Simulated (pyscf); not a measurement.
Cl–Hf(Cl)(Cl)–SeH (SMILES [Cl][Hf]([Cl])([Cl])[SeH]) + HCl (SMILES Cl) -> H₂Se (SMILES [SeH2]) + Cl–Hf(Cl)(Cl)–Cl (SMILES [Cl][Hf]([Cl])([Cl])[Cl]) (four-centre exchange; singlet surface; Hf–Se, Cl–H broken, H–Se, Cl–Hf formed). Optimised with ωB97X-D3(BJ)/def2-SVP in PySCF. Energies in kcal/mol from the separated reactants.

| level | barrier | reaction energy |
|---|---|---|
| ωB97X-D3(BJ)/def2-TZVP | -2.9 | -12.5 |
| PBE/def2-TZVP | -1.8 | -15.1 |
| r²SCAN/def2-TZVP | -2.5 | -15.8 |
| PBE0-D3(BJ)/def2-TZVP | -2.5 | -14.5 |
| ωB97M-D3(BJ)/def2-TZVP | 2.0 | -16.2 |
| HF/def2-TZVP | 17.3 | -18.6 |

On the reactant side the descent ends in an adduct with a Cl–Hf contact, 8.4 kcal/mol under the separated species and 5.5 kcal/mol under the saddle at ωB97X-D3(BJ)/def2-TZVP. On the product side the descent ends in an adduct with a Hf–Se contact, 15.8 kcal/mol under the separated species and 25.4 kcal/mol under the saddle at ωB97X-D3(BJ)/def2-TZVP. At ωB97X-D3(BJ)/def2-TZVP, PBE, r²SCAN, PBE0-D3(BJ) the saddle lies under the separated reactants, which points to a path from their complex (located at ωB97X-D3(BJ) alone). What is counted as formed (Cl–Hf) is already present as a longer contact in the reactant adduct; forming that adduct is a step of its own. What is counted as broken (Hf–Se) persists as a longer contact in the product adduct; parting that adduct is a step of its own. One saddle was located; it need not be the lowest between these sides. Elements up to Kr have no core potential and no relativistic terms here. Elements past Kr carry the def2 core potentials, without spin-orbit coupling.
